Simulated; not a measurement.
By single points with B3LYP-D3(BJ)/def2-TZVP this is an excited spin state. This state lies 0.07 eV above the relaxed state of multiplicity 5.

B3LYP has the VWN-RPA correlation part, as in Gaussian. 

**CoH12O6 (charge +3), multiplicity 1 (charge 3, multiplicity 1)**

Calculation: B3LYP-D3(BJ)/def2-TZVP // r2SCAN-D4/def2-SVP.

```yaml
HOMO: -23.49 eV
LUMO: -18.28 eV
HOMO–LUMO gap: 5.21 eV
vertical ionisation energy (Delta-SCF): 25.45 eV
charge on the central atom (Mulliken): 0.53 e
total_energy: -1840.5146 Ha
cost: about 17 core-minutes (a rough figure)
```

Bonds (Å): Co1–O2 1.916, Co1–O5 1.916, Co1–O8 1.916, Co1–O11 1.916, Co1–O14 1.916, Co1–O17 1.916, O2–H3 0.982, O2–H4 0.981, O5–H6 0.981, O5–H7 0.982, O8–H9 0.981, O8–H10 0.982, O11–H12 0.981, O11–H13 0.982, O14–H15 0.982, O14–H16 0.981, O17–H18 0.982, O17–H19 0.981. Angles (°): O2–Co1–O5 87.3, O2–Co1–O8 92.7, O2–Co1–O11 180.0, O2–Co1–O14 92.7, O2–Co1–O17 87.3, O5–Co1–O8 92.7, O5–Co1–O11 92.7, O5–Co1–O14 180.0, O5–Co1–O17 87.3, O8–Co1–O11 87.3, O8–Co1–O14 87.3, O8–Co1–O17 180.0, O11–Co1–O14 87.3, O11–Co1–O17 92.7, O14–Co1–O17 92.7, Co1–O2–H3 120.3, Co1–O2–H4 125.1, H3–O2–H4 108.3, Co1–O5–H6 125.1, Co1–O5–H7 120.3, H6–O5–H7 108.3, Co1–O8–H9 125.1, Co1–O8–H10 120.3, H9–O8–H10 108.3, Co1–O11–H12 125.1, Co1–O11–H13 120.3, H12–O11–H13 108.3, Co1–O14–H15 120.3, Co1–O14–H16 125.1, H15–O14–H16 108.3, Co1–O17–H18 120.3, Co1–O17–H19 125.1, H18–O17–H19 108.3.
Charge +3, spin multiplicity 1.
